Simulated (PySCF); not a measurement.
# CH₈BN: core binding energies at several levels of theory

How much do the core binding energies of CH₈BN (`C[BH2-][NH3+]`) depend on the level of theory, and what does each level cost?

The runs use PySCF 2.14.0, with density-fitted response routines of our own; the level of theory stands in each step. All values are computed, except where a source is named. Atoms are numbered from 0 throughout.

## 1. Starting geometry

11 atoms, charge 0, multiplicity 1; geometry from: GFN2-xTB. The atoms were then displaced at random by about 0.01 Å, so the start is not that level's minimum.

Bonds of the start (Å): C0–B1 1.62, B1–N2 1.67, C0–H3 1.09, C0–H4 1.12, C0–H5 1.10, B1–H6 1.20, B1–H7 1.19, N2–H8 1.00, N2–H9 1.03, N2–H10 1.00.

## 2. Relaxing the molecule at PBE0-D3(BJ)/def2-SVP

The job: settings as JSON, then the geometry in Å.

```
{"job": {"xc": "PBE0", "basis": "def2-SVP", "d3": "d3bj", "grid": 1, "shake": 0.01, "kind": "geom"}, "charge": 0, "multiplicity": 1}
C      1.215250     0.466740    -0.258550
B      0.132750    -0.724500    -0.057980
N     -1.320650     0.031320     0.289790
H      2.217440     0.113090    -0.507100
H      0.908880     1.153580    -1.088800
H      1.303550     1.111910     0.629720
H      0.382300    -1.406930     0.892350
H     -0.059000    -1.341110    -1.053370
H     -2.028520    -0.651670     0.464840
H     -1.167600     0.587230     1.144920
H     -1.546290     0.634520    -0.471480
```

Started as:

```
$ OMP_NUM_THREADS=1 python probes_run.py task.json out
```

One launch serves the whole session: the jobs run in the order shown.

What it wrote:

```text
step   0  E = -122.28987328  max force = 0.035479
step   1  E = -122.29354823  max force = 0.008850
step   2  E = -122.29386152  max force = 0.002964
step   3  E = -122.29392063  max force = 0.000422
step   4  E = -122.29392771  max force = 0.000259
optimisation converged
```

Wall time 8 s (1 thread of Arm Neoverse V2, shared host); peak memory 0.35 GiB.

Relaxation path:

| step | energy from step 0 (eV) | largest force component (eV/Å) |
| --- | --- | --- |
| 0 | 0.0000 | 1.8244 |
| 1 | -0.1000 | 0.4551 |
| 2 | -0.1085 | 0.1524 |
| 3 | -0.1101 | 0.0217 |
| 4 | -0.1103 | 0.0133 |

Close pairs (by a distance rule), those that changed most:

| bond | before (Å) | after (Å) | change (Å) |
| --- | --- | --- | --- |
| B1–H7 | 1.186 | 1.230 | +0.043 |
| B1–H6 | 1.196 | 1.230 | +0.033 |
| B1–N2 | 1.675 | 1.646 | -0.029 |
| N2–H10 | 0.997 | 1.021 | +0.024 |
| N2–H8 | 0.999 | 1.020 | +0.021 |
| C0–H4 | 1.120 | 1.107 | -0.014 |
| C0–B1 | 1.622 | 1.611 | -0.011 |
| C0–H3 | 1.091 | 1.102 | +0.011 |

The end geometry stands in the next job.

| at the end point | value |
| --- | --- |
| point group (found at 0.08 Å tolerance) | Cs |
| rotational constants (GHz, main isotopes) | 25.911, 7.562, 6.631 |
| dipole moment (D) | 5.36 |

## 3. Core holes by ΔSCF: SCAN, X2C

The job: settings as JSON, then the geometry in Å.

```
{"job": {"kind": "xps"}, "charge": 0, "multiplicity": 1}
C      1.141853     0.636360    -0.073855
B      0.194491    -0.658903     0.066549
N     -1.348502    -0.119490     0.258341
H      2.186478     0.316605    -0.220189
H      0.893785     1.275997    -0.942007
H      1.143551     1.285748     0.821831
H      0.400257    -1.332092     1.074890
H      0.138317    -1.357377    -0.944070
H     -2.001314    -0.898246     0.345442
H     -1.433010     0.460954     1.094308
H     -1.636790     0.445747    -0.541706
```

Level: delta-SCF UKS SCAN, pcX-2 on the ionised atom, pcseg-1 elsewhere, spin-free X2C.

What it wrote:

```text
ground state, core basis on atom 0 (C), 113 functions
  cycle   1  E = -122.42133480  |g| = 5.37e-01
  cycle   2  E = -122.36456230  |g| = 7.13e-01
  cycle   3  E = -122.50881747  |g| = 5.19e-02
  cycle   4  E = -122.50946633  |g| = 1.99e-02
  cycle   5  E = -122.50957158  |g| = 5.99e-03
  cycle   6  E = -122.50957968  |g| = 2.02e-03
  cycle   7  E = -122.50958043  |g| = 7.75e-04
  cycle   8  E = -122.50958049  |g| = 1.51e-04
  E(ground) = -122.51434769 Eh
hole in C 1s of atom 0
  cycle   1  E = -111.32804928  |g| = 1.50e+00
  cycle   2  E = -110.86361858  |g| = 1.67e+00
  cycle   3  E = -111.85494100  |g| = 2.84e-01
  cycle   4  E = -111.88437682  |g| = 5.37e-02
  cycle   5  E = -111.88498217  |g| = 3.12e-02
  cycle   6  E = -111.88537991  |g| = 7.32e-03
  cycle   7  E = -111.88540761  |g| = 1.65e-03
  cycle   8  E = -111.88541036  |g| = 7.30e-04
  cycle   9  E = -111.88541081  |g| = 3.82e-04
  E(ion) = -111.88981179 Eh   <S^2> = 0.7669   hole on atom = 1.000   binding energy = 289.108 eV
ground state, core basis on atom 1 (B), 113 functions
  cycle   1  E = -122.50313494  |g| = 4.92e-02
  cycle   2  E = -122.50306517  |g| = 2.79e-02
  cycle   3  E = -122.50321746  |g| = 1.57e-02
  cycle   4  E = -122.50328807  |g| = 1.85e-03
  cycle   5  E = -122.50328915  |g| = 3.16e-04
  E(ground) = -122.51002295 Eh
hole in B 1s of atom 1
  cycle   1  E = -114.96660759  |g| = 1.17e+00
  cycle   2  E = -114.52454704  |g| = 1.39e+00
  cycle   3  E = -115.34395761  |g| = 2.54e-01
  cycle   4  E = -115.37039238  |g| = 1.22e-01
  cycle   5  E = -115.37662174  |g| = 2.57e-02
  cycle   6  E = -115.37688862  |g| = 7.14e-03
  cycle   7  E = -115.37691120  |g| = 4.73e-03
  cycle   8  E = -115.37692461  |g| = 1.41e-03
  cycle   9  E = -115.37692712  |g| = 5.91e-04
  cycle  10  E = -115.37692788  |g| = 1.49e-04
  E(ion) = -115.38492500 Eh   <S^2> = 0.7704   hole on atom = 1.000   binding energy = 193.884 eV
ground state, core basis on atom 2 (N), 113 functions
  cycle   1  E = -122.52302764  |g| = 7.21e-02
  cycle   2  E = -122.52302739  |g| = 9.50e-03
  cycle   3  E = -122.52301321  |g| = 1.23e-02
  cycle   4  E = -122.52305003  |g| = 1.27e-03
  cycle   5  E = -122.52305056  |g| = 1.24e-04
  E(ground) = -122.52587041 Eh
hole in N 1s of atom 2
  cycle   1  E = -106.85656592  |g| = 1.85e+00
  cycle   2  E = -106.22762892  |g| = 2.03e+00
  cycle   3  E = -107.47359517  |g| = 3.86e-01
  cycle   4  E = -107.51861251  |g| = 1.36e-01
  cycle   5  E = -107.52801808  |g| = 4.33e-02
  cycle   6  E = -107.52896724  |g| = 6.93e-03
  cycle   7  E = -107.52899504  |g| = 2.67e-03
  cycle   8  E = -107.52900003  |g| = 9.97e-04
  cycle   9  E = -107.52900038  |g| = 4.07e-04
  E(ion) = -107.53153305 Eh   <S^2> = 0.7648   hole on atom = 1.000   binding energy = 408.017 eV
```

Wall time 11 s (1 thread of Arm Neoverse V2, shared host); peak memory 0.38 GiB.

Binding energies by hole, beside the orbital energy of the ground state; the difference holds orbital relaxation and, for a density functional, its self-interaction error:

| hole | stands for | environment | ΔSCF (eV) | −ε (eV) | ⟨S²⟩ |
| --- | --- | --- | --- | --- | --- |
| C1s on C0 | C0 | methyl carbon bonded to B | 289.11 | 271.9 | 0.767 |
| B1s on B1 | B1 | boron bonded to C, N, 2 H | 193.88 | 178.1 | 0.770 |
| N1s on N2 | N2 | donor nitrogen of a Lewis adduct | 408.02 | 388.2 | 0.765 |

## 4. X-ray photoelectron lines: B3LYP, X2C

The job, as its differences from that of step 3:

```diff
@@ -1,2 +1,2 @@
-{"job": {"kind": "xps"}, "charge": 0, "multiplicity": 1}
+{"job": {"kind": "xps", "xc": "B3LYP"}, "charge": 0, "multiplicity": 1}
 C      1.141853     0.636360    -0.073855
```

With the program's defaults for keys left out, this is: delta-SCF UKS B3LYP, pcX-2 on the ionised atom, pcseg-1 elsewhere, spin-free X2C.

What it wrote:

```text
ground state, core basis on atom 0 (C), 113 functions
  cycle   1  E = -122.51597507  |g| = 4.87e-01
  cycle   2  E = -122.49243019  |g| = 5.82e-01
  cycle   3  E = -122.58959398  |g| = 4.35e-02
  cycle   4  E = -122.59004523  |g| = 1.75e-02
  cycle   5  E = -122.59012764  |g| = 3.75e-03
  cycle   6  E = -122.59013068  |g| = 1.20e-03
  cycle   7  E = -122.59013041  |g| = 3.32e-04
  E(ground) = -122.59023781 Eh
hole in C 1s of atom 0
  cycle   1  E = -111.41187984  |g| = 1.51e+00
  cycle   2  E = -111.03335303  |g| = 1.63e+00
  cycle   3  E = -111.93982370  |g| = 2.36e-01
  cycle   4  E = -111.96145195  |g| = 3.67e-02
  cycle   5  E = -111.96187668  |g| = 1.98e-02
  cycle   6  E = -111.96204028  |g| = 2.58e-03
  cycle   7  E = -111.96204692  |g| = 8.24e-04
  cycle   8  E = -111.96204814  |g| = 3.11e-04
  E(ion) = -111.96210262 Eh   <S^2> = 0.7596   hole on atom = 1.000   binding energy = 289.206 eV
ground state, core basis on atom 1 (B), 113 functions
  cycle   1  E = -122.58648576  |g| = 3.22e-02
  cycle   2  E = -122.58650016  |g| = 6.77e-03
  cycle   3  E = -122.58650354  |g| = 5.50e-03
  cycle   4  E = -122.58651185  |g| = 5.70e-04
  cycle   5  E = -122.58651200  |g| = 2.10e-04
  E(ground) = -122.58642453 Eh
hole in B 1s of atom 1
  cycle   1  E = -115.03266482  |g| = 1.17e+00
  cycle   2  E = -114.74670203  |g| = 1.27e+00
  cycle   3  E = -115.42481480  |g| = 2.26e-01
  cycle   4  E = -115.44591535  |g| = 1.04e-01
  cycle   5  E = -115.45021374  |g| = 1.79e-02
  cycle   6  E = -115.45036608  |g| = 3.71e-03
  cycle   7  E = -115.45037356  |g| = 1.69e-03
  cycle   8  E = -115.45037544  |g| = 5.45e-04
  cycle   9  E = -115.45037618  |g| = 1.49e-04
  E(ion) = -115.45029208 Eh   <S^2> = 0.7590   hole on atom = 1.000   binding energy = 194.184 eV
ground state, core basis on atom 2 (N), 113 functions
  cycle   1  E = -122.60166204  |g| = 5.43e-02
  cycle   2  E = -122.60160653  |g| = 2.58e-02
  cycle   3  E = -122.60166016  |g| = 2.07e-02
  cycle   4  E = -122.60174455  |g| = 1.38e-03
  cycle   5  E = -122.60174505  |g| = 1.03e-04
  E(ground) = -122.60167305 Eh
hole in N 1s of atom 2
  cycle   1  E = -106.94380242  |g| = 1.86e+00
  cycle   2  E = -106.55028250  |g| = 1.92e+00
  cycle   3  E = -107.58276973  |g| = 2.85e-01
  cycle   4  E = -107.60781844  |g| = 6.22e-02
  cycle   5  E = -107.60946234  |g| = 2.29e-02
  cycle   6  E = -107.60972914  |g| = 3.29e-03
  cycle   7  E = -107.60973647  |g| = 1.32e-03
  cycle   8  E = -107.60973744  |g| = 4.61e-04
  E(ion) = -107.60973901 Eh   <S^2> = 0.7586   hole on atom = 1.000   binding energy = 407.951 eV
```

Wall time 9.3 s (1 thread of Arm Neoverse V2, shared host); peak memory 0.44 GiB.

Binding energies by hole, beside the orbital energy of the ground state; the difference holds orbital relaxation and, for a density functional, its self-interaction error:

| hole | stands for | environment | ΔSCF (eV) | −ε (eV) | ⟨S²⟩ |
| --- | --- | --- | --- | --- | --- |
| C1s on C0 | C0 | methyl carbon bonded to B | 289.21 | 275.3 | 0.760 |
| B1s on B1 | B1 | boron bonded to C, N, 2 H | 194.18 | 181.8 | 0.759 |
| N1s on N2 | N2 | donor nitrogen of a Lewis adduct | 407.95 | 391.9 | 0.759 |

## 5. Core holes by ΔSCF: PBE0, X2C

The job, as its differences from that of step 4:

```diff
@@ -1,2 +1,2 @@
-{"job": {"kind": "xps", "xc": "B3LYP"}, "charge": 0, "multiplicity": 1}
+{"job": {"kind": "xps", "xc": "PBE0"}, "charge": 0, "multiplicity": 1}
 C      1.141853     0.636360    -0.073855
```

Method: delta-SCF UKS PBE0, pcX-2 on the ionised atom, pcseg-1 elsewhere, spin-free X2C.

What it wrote:

```text
ground state, core basis on atom 0 (C), 113 functions
  cycle   1  E = -122.35648714  |g| = 4.48e-01
  cycle   2  E = -122.35357859  |g| = 4.81e-01
  cycle   3  E = -122.42000460  |g| = 3.86e-02
  cycle   4  E = -122.42035486  |g| = 1.41e-02
  cycle   5  E = -122.42040924  |g| = 2.56e-03
  cycle   6  E = -122.42041146  |g| = 5.66e-04
  cycle   7  E = -122.42041144  |g| = 2.24e-04
  E(ground) = -122.42049777 Eh
hole in C 1s of atom 0
  cycle   1  E = -111.26316854  |g| = 1.51e+00
  cycle   2  E = -111.00355109  |g| = 1.51e+00
  cycle   3  E = -111.79266558  |g| = 2.25e-01
  cycle   4  E = -111.81247670  |g| = 3.29e-02
  cycle   5  E = -111.81284267  |g| = 1.67e-02
  cycle   6  E = -111.81296328  |g| = 2.67e-03
  cycle   7  E = -111.81297114  |g| = 9.60e-04
  cycle   8  E = -111.81297283  |g| = 3.37e-04
  E(ion) = -111.81301832 Eh   <S^2> = 0.7626   hole on atom = 1.000   binding energy = 288.644 eV
ground state, core basis on atom 1 (B), 113 functions
  cycle   1  E = -122.41627060  |g| = 4.49e-02
  cycle   2  E = -122.41628117  |g| = 7.86e-03
  cycle   3  E = -122.41628356  |g| = 7.16e-03
  cycle   4  E = -122.41629660  |g| = 6.07e-04
  cycle   5  E = -122.41629685  |g| = 1.15e-04
  E(ground) = -122.41624138 Eh
hole in B 1s of atom 1
  cycle   1  E = -114.89024218  |g| = 1.18e+00
  cycle   2  E = -114.70422706  |g| = 1.17e+00
  cycle   3  E = -115.28295768  |g| = 2.15e-01
  cycle   4  E = -115.30315902  |g| = 8.62e-02
  cycle   5  E = -115.30613339  |g| = 1.58e-02
  cycle   6  E = -115.30625540  |g| = 3.23e-03
  cycle   7  E = -115.30626304  |g| = 1.64e-03
  cycle   8  E = -115.30626564  |g| = 6.32e-04
  cycle   9  E = -115.30626647  |g| = 1.50e-04
  E(ion) = -115.30621508 Eh   <S^2> = 0.7634   hole on atom = 1.000   binding energy = 193.474 eV
ground state, core basis on atom 2 (N), 113 functions
  cycle   1  E = -122.43249507  |g| = 7.25e-02
  cycle   2  E = -122.43247485  |g| = 1.81e-02
  cycle   3  E = -122.43246113  |g| = 2.00e-02
  cycle   4  E = -122.43253853  |g| = 3.26e-04
  cycle   5  E = -122.43253917  |g| = 7.82e-05
  E(ground) = -122.43244561 Eh
hole in N 1s of atom 2
  cycle   1  E = -106.79144150  |g| = 1.86e+00
  cycle   2  E = -106.52892105  |g| = 1.79e+00
  cycle   3  E = -107.43548996  |g| = 2.64e-01
  cycle   4  E = -107.45745663  |g| = 4.86e-02
  cycle   5  E = -107.45844682  |g| = 1.76e-02
  cycle   6  E = -107.45860804  |g| = 3.13e-03
  cycle   7  E = -107.45861479  |g| = 1.31e-03
  cycle   8  E = -107.45861664  |g| = 4.61e-04
  E(ion) = -107.45859905 Eh   <S^2> = 0.7605   hole on atom = 1.000   binding energy = 407.459 eV
```

Run time: 8.9 s. Hardware: 1 thread of Arm Neoverse V2, shared host; peak memory 0.44 GiB.

Binding energies by hole, beside the orbital energy of the ground state; the difference holds orbital relaxation and, for a density functional, its self-interaction error:

| hole | stands for | environment | ΔSCF (eV) | −ε (eV) | ⟨S²⟩ |
| --- | --- | --- | --- | --- | --- |
| C1s on C0 | C0 | methyl carbon bonded to B | 288.64 | 276.6 | 0.763 |
| B1s on B1 | B1 | boron bonded to C, N, 2 H | 193.47 | 182.7 | 0.763 |
| N1s on N2 | N2 | donor nitrogen of a Lewis adduct | 407.46 | 393.7 | 0.760 |

## 6. Core holes by ΔSCF: PBE, X2C

The job, as its differences from that of step 5:

```diff
@@ -1,2 +1,2 @@
-{"job": {"kind": "xps", "xc": "PBE0"}, "charge": 0, "multiplicity": 1}
+{"job": {"kind": "xps", "xc": "PBE"}, "charge": 0, "multiplicity": 1}
 C      1.141853     0.636360    -0.073855
```

With the program's defaults for keys left out, this is: delta-SCF UKS PBE, pcX-2 on the ionised atom, pcseg-1 elsewhere, spin-free X2C.

What it wrote:

```text
ground state, core basis on atom 0 (C), 113 functions
  cycle   1  E = -122.28774179  |g| = 5.85e-01
  cycle   2  E = -122.14436378  |g| = 9.11e-01
  cycle   3  E = -122.39397718  |g| = 6.26e-02
  cycle   4  E = -122.39490192  |g| = 3.03e-02
  cycle   5  E = -122.39515246  |g| = 7.79e-03
  cycle   6  E = -122.39516526  |g| = 2.45e-03
  cycle   7  E = -122.39516658  |g| = 6.33e-04
  cycle   8  E = -122.39516585  |g| = 1.44e-04
  E(ground) = -122.39528601 Eh
hole in C 1s of atom 0
  cycle   1  E = -111.24850140  |g| = 1.52e+00
  cycle   2  E = -110.51147089  |g| = 1.89e+00
  cycle   3  E = -111.76221560  |g| = 3.02e-01
  cycle   4  E = -111.79761451  |g| = 6.96e-02
  cycle   5  E = -111.79909622  |g| = 3.91e-02
  cycle   6  E = -111.79972572  |g| = 4.36e-03
  cycle   7  E = -111.79973406  |g| = 1.30e-03
  cycle   8  E = -111.79973508  |g| = 3.93e-04
  E(ion) = -111.79979639 Eh   <S^2> = 0.7603   hole on atom = 1.000   binding energy = 288.318 eV
ground state, core basis on atom 1 (B), 113 functions
  cycle   1  E = -122.39118938  |g| = 5.55e-02
  cycle   2  E = -122.39119491  |g| = 8.11e-03
  cycle   3  E = -122.39118900  |g| = 8.96e-03
  cycle   4  E = -122.39121237  |g| = 8.54e-04
  cycle   5  E = -122.39121264  |g| = 2.98e-04
  E(ground) = -122.39113413 Eh
hole in B 1s of atom 1
  cycle   1  E = -114.87385740  |g| = 1.18e+00
  cycle   2  E = -114.20502303  |g| = 1.57e+00
  cycle   3  E = -115.25141524  |g| = 2.86e-01
  cycle   4  E = -115.28076161  |g| = 1.71e-01
  cycle   5  E = -115.29256279  |g| = 3.30e-02
  cycle   6  E = -115.29307046  |g| = 7.25e-03
  cycle   7  E = -115.29309298  |g| = 2.98e-03
  cycle   8  E = -115.29309749  |g| = 5.28e-04
  cycle   9  E = -115.29309819  |g| = 1.12e-04
  E(ion) = -115.29302504 Eh   <S^2> = 0.7616   hole on atom = 1.000   binding energy = 193.149 eV
ground state, core basis on atom 2 (N), 113 functions
  cycle   1  E = -122.40681644  |g| = 9.13e-02
  cycle   2  E = -122.40665577  |g| = 3.48e-02
  cycle   3  E = -122.40650817  |g| = 4.44e-02
  cycle   4  E = -122.40691115  |g| = 2.54e-03
  cycle   5  E = -122.40691283  |g| = 2.55e-04
  E(ground) = -122.40680489 Eh
hole in N 1s of atom 2
  cycle   1  E = -106.77861750  |g| = 1.87e+00
  cycle   2  E = -104.30009727  |g| = 2.80e+00
  cycle   3  E = -107.26718219  |g| = 5.58e-01
  cycle   4  E = -107.35617363  |g| = 4.00e-01
  cycle   5  E = -107.44266793  |g| = 8.92e-02
  cycle   6  E = -107.44645542  |g| = 1.19e-02
  cycle   7  E = -107.44653285  |g| = 4.35e-03
  cycle   8  E = -107.44654419  |g| = 1.44e-03
  cycle   9  E = -107.44654531  |g| = 3.89e-04
  E(ion) = -107.44653381 Eh   <S^2> = 0.7585   hole on atom = 1.000   binding energy = 407.090 eV
```

Run time: 6.5 s. Hardware: 1 thread of Arm Neoverse V2, shared host; peak memory 0.38 GiB.

The holes in one table. −ε is the ground-state orbital energy:

| hole | stands for | environment | ΔSCF (eV) | −ε (eV) | ⟨S²⟩ |
| --- | --- | --- | --- | --- | --- |
| C1s on C0 | C0 | methyl carbon bonded to B | 288.32 | 267.4 | 0.760 |
| B1s on B1 | B1 | boron bonded to C, N, 2 H | 193.15 | 175.2 | 0.762 |
| N1s on N2 | N2 | donor nitrogen of a Lewis adduct | 407.09 | 382.8 | 0.759 |

## 7. Core-electron binding energies: HF, X2C

The job, as its differences from that of step 6:

```diff
@@ -1,2 +1,2 @@
-{"job": {"kind": "xps", "xc": "PBE"}, "charge": 0, "multiplicity": 1}
+{"job": {"kind": "xps", "xc": "HF"}, "charge": 0, "multiplicity": 1}
 C      1.141853     0.636360    -0.073855
```

With the program's defaults for keys left out, this is: delta-SCF UKS HF, pcX-2 on the ionised atom, pcseg-1 elsewhere, spin-free X2C.

What it wrote:

```text
ground state, core basis on atom 0 (C), 113 functions
  cycle   1  E = -121.64893662  |g| = 3.79e-01
  cycle   2  E = -121.69450138  |g| = 1.39e-01
  cycle   3  E = -121.69922372  |g| = 4.72e-02
  cycle   4  E = -121.69988555  |g| = 7.29e-03
  cycle   5  E = -121.69990802  |g| = 2.16e-03
  cycle   6  E = -121.69991016  |g| = 5.35e-04
  cycle   7  E = -121.69991031  |g| = 1.57e-04
  E(ground) = -121.69991031 Eh
hole in C 1s of atom 0
  cycle   1  E = -110.53433901  |g| = 1.49e+00
  cycle   2  E = -110.89903763  |g| = 7.40e-01
  cycle   3  E = -111.07838720  |g| = 9.62e-02
  cycle   4  E = -111.08222068  |g| = 1.97e-02
  cycle   5  E = -111.08278185  |g| = 1.25e-02
  cycle   6  E = -111.08310719  |g| = 6.19e-03
  cycle   7  E = -111.08319250  |g| = 1.75e-03
  cycle   8  E = -111.08319903  |g| = 4.33e-04
  E(ion) = -111.08319903 Eh   <S^2> = 0.7844   hole on atom = 1.000   binding energy = 288.895 eV
ground state, core basis on atom 1 (B), 113 functions
  cycle   1  E = -121.69571171  |g| = 2.29e-02
  cycle   2  E = -121.69577668  |g| = 3.46e-03
  cycle   3  E = -121.69578003  |g| = 1.16e-03
  cycle   4  E = -121.69578046  |g| = 2.53e-04
  E(ground) = -121.69578046 Eh
hole in B 1s of atom 1
  cycle   1  E = -114.16403708  |g| = 1.16e+00
  cycle   2  E = -114.48126803  |g| = 4.61e-01
  cycle   3  E = -114.57030057  |g| = 8.26e-02
  cycle   4  E = -114.57381776  |g| = 1.87e-02
  cycle   5  E = -114.57421307  |g| = 1.23e-02
  cycle   6  E = -114.57450291  |g| = 7.40e-03
  cycle   7  E = -114.57468104  |g| = 2.17e-03
  cycle   8  E = -114.57469432  |g| = 7.18e-04
  cycle   9  E = -114.57469517  |g| = 3.60e-04
  E(ion) = -114.57469517 Eh   <S^2> = 0.7841   hole on atom = 1.000   binding energy = 193.775 eV
ground state, core basis on atom 2 (N), 113 functions
  cycle   1  E = -121.71246798  |g| = 2.76e-02
  cycle   2  E = -121.71252440  |g| = 3.45e-03
  cycle   3  E = -121.71252707  |g| = 1.63e-03
  cycle   4  E = -121.71252762  |g| = 2.71e-04
  E(ground) = -121.71252762 Eh
hole in N 1s of atom 2
  cycle   1  E = -106.06104741  |g| = 1.83e+00
  cycle   2  E = -106.48949815  |g| = 9.53e-01
  cycle   3  E = -106.72369921  |g| = 1.04e-01
  cycle   4  E = -106.72737597  |g| = 2.10e-02
  cycle   5  E = -106.72790119  |g| = 1.16e-02
  cycle   6  E = -106.72812888  |g| = 4.37e-03
  cycle   7  E = -106.72815962  |g| = 1.34e-03
  cycle   8  E = -106.72816228  |g| = 2.99e-04
  E(ion) = -106.72816228 Eh   <S^2> = 0.7764   hole on atom = 1.000   binding energy = 407.745 eV
```

It took 3.8 s on 1 thread of Arm Neoverse V2, shared host; peak memory 0.38 GiB.

Binding energies by hole, beside the orbital energy of the ground state; the difference holds orbital relaxation and, for a density functional, its self-interaction error:

| hole | stands for | environment | ΔSCF (eV) | −ε (eV) | ⟨S²⟩ |
| --- | --- | --- | --- | --- | --- |
| C1s on C0 | C0 | methyl carbon bonded to B | 288.90 | 303.8 | 0.784 |
| B1s on B1 | B1 | boron bonded to C, N, 2 H | 193.77 | 204.9 | 0.784 |
| N1s on N2 | N2 | donor nitrogen of a Lewis adduct | 407.75 | 425.9 | 0.776 |

(Part 1 of 2 ends here.)
